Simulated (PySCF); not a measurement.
## Unknown compound

An unknown has the formula C$_{3}$H$_{3}$NO. Its calculated NMR data are:

1H NMR (500 MHz, computed): δ 2.38 (s, 3H).

13C{1H} NMR (computed): δ 184.7 (C), 120.9 (C), 31.3 (CH3).

- PBE0-D3(BJ)/def2-SVP structure
- spin–spin couplings from B3LYP/pcJ-1
- GIAO HF/pcSseg-2 shieldings
- program: PySCF 2.14.0 with density-fitted response routines
- relativity neglected, fast rotation and ring inversion assumed for equivalent nuclei, a single conformation, no solvent

δ = σ(ref) − σ, references computed at the same level: 1H (σ = 31.68 ppm), 13C (σ = 191.47 ppm) vs TMS.

Task: Propose a structure and justify it.

Result: 
- The formula gives 3 degrees of unsaturation (no ring in the answer).
- 3 carbon signals for 3 carbons: no two carbons are equivalent.
- Carbon types of the structure: 2 × C, 1 × CH3, which accounts for all hydrogens.
- δC 184.7: acyl cyanide carbonyl carbon.
- δC 120.9: nitrile carbon; typical of a nitrile.
- δC 31.3: methyl carbon α to a carbonyl; the adjacent C=O deshields it moderately.
- δH 2.38: hydrogen on a methyl carbon α to a carbonyl; α to C=O.

The compound is Acetyl Cyanide (SMILES CC(=O)C#N).

This is the structure that produced the data.

Shifts are as computed, not scaled to solution data. Of 1211 compounds with measured shifts, 218 miss one by over three times the rms of a fit or turn the order of signals round; such compounds aren't used in these exercises.

Wall-clock times with 8 atoms in the input: HF/pcSseg-2 NMR shielding, 13 s; B3LYP/pcJ-1 indirect spin-spin coupling, 26 s. They ran on one thread of Arm Neoverse N1. This isn't a like-for-like benchmark. The hosts were shared with other jobs.
